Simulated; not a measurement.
## Rock-salt SrTe: zone-centre TO phonon frequency by level of theory

No measured value is used here.

```csv
level (code),value (cm⁻¹),cell (Å³/atom)
LDA,125,34.74
PBE,111,37.91
r²SCAN,117,37.70
```

Each level is taken at its own relaxed cell. Cutoffs differ between the levels. The program's density-functional and Hartree–Fock values are scalar-relativistic unless marked +SOC, with PAW data made under PBE.

The program is an electronic-structure code.
